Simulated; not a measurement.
## Pulling the pair apart

The pair of CO$_{2}$ (SMILES O=C=O, atoms 1–3) and CO (SMILES [C-]#[O+], atoms 4–5), both closed shells, in one local arrangement (a lower one may exist), relaxed at PBE0-D4/def2-TZVP:

```csv
atom,x (Å),y (Å),z (Å)
O1,0.3152,-1.1488,-1.5019
C2,0.0112,-0.0332,-1.4729
O3,-0.2930,1.0826,-1.4483
C4,-0.0401,0.1323,2.7668
O5,0.0066,-0.0328,1.6562
```

CO is shifted rigidly along the line between the mean atom positions of the two fragments (negative: closer). Counterpoise interaction energies in kcal/mol. Basis: def2-TZVPPD; cores frozen in the correlated methods. B3LYP uses VWN-RPA correlation.

| shift (Å) | B3LYP-D4 | wB97M-V | MP2 |
| --- | --- | --- | --- |
| -0.31 | -0.54 | -0.51 | -0.22 |
| -0.16 | -0.79 | -0.72 | -0.51 |
| 0.00 | -0.83 | -0.75 | -0.59 |
| 0.16 | -0.77 | -0.69 | -0.57 |
| 0.38 | -0.63 | -0.58 | -0.47 |
| 0.78 | -0.39 | -0.37 | -0.30 |
| 1.56 | -0.16 | -0.15 | -0.11 |
| 3.13 | -0.04 | -0.03 | -0.02 |

**Question.** What does CCSD(T) give at these shifts? (An estimate is asked for; the value comes from the calculation.)

**Answer.** The calculation gives: -0.32, -0.61, -0.68, -0.65, -0.55, -0.35, -0.14, -0.03 kcal/mol. For zero shift, CCSD(T) at an estimated basis limit (MP2 extrapolated from triple and quadruple zeta, plus CCSD(T) − MP2 in triple zeta) gives -0.77 kcal/mol. These are counterpoise interaction energies, counted from the two frozen fragments.

No T1 diagnostic of these runs exceeds 0.020.

For scale, one of the runs: CCSD(T)/def2-TZVPPD, 194 basis functions, launched by `dft run in.yaml --threads 4 --pin off --events-out ev --progress --plain --max-ram 9574MiB`. Hardware: 4 CPU threads of an Arm Neoverse V1, shared host. Wall time 38 s; peak host memory 2.4 GiB.
